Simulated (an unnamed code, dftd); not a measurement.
Species: C$_{4}$H$_{5}$, charge 0, doublet. C4H5 (SMILES C(=C)[C]=C, doublet).
B3LYP-D3(BJ)/def2-TZVP minimum from the unnamed code:
```xyz
9

C      0.8696     1.6652    -0.1227
C      0.1066     0.6301     0.0387
C     -0.6871    -0.4439     0.2069
C     -0.3428    -1.7568    -0.0904
H      1.5364     2.0155     0.6625
H      0.8806     2.2317    -1.0515
H     -1.6792    -0.2534     0.6105
H      0.6296    -2.0016    -0.4934
H     -1.0451    -2.5599     0.0769
```
Charge 0, spin multiplicity 2.

Property: enthalpy of formation at 298 K (by atomisation, with harmonic B3LYP-D3(BJ) thermal terms and the atoms' measured values of the G2/97 table; no spin-orbit terms), in kcal/mol. UHF or UKS for unpaired electrons; spin-orbit terms are left out. Cores are frozen in correlated methods. No relativity. For partners of very few electrons the exact lower level stands in for a higher one. The UHF reference of C4H5 (C=[C]C=C, doublet) is spin-contaminated (<S^2> up to 0.30 over the pure value in the sets run).

| level | program | enthalpy of formation at 298 K (kcal/mol) |
|---|---|---|
| HF/cc-pVDZ | unnamed code | 311.9 |
| HF/cc-pVTZ | unnamed code | 299.9 |
| PBE-D3(BJ)/def2-TZVPD | unnamed code + dftd3 | 43.2 |
| r2SCANh/def2-TZVPD | unnamed code | 72.3 |
| CCSDT(Q)/cc-pVDZ | unnamed code | 144.0 |
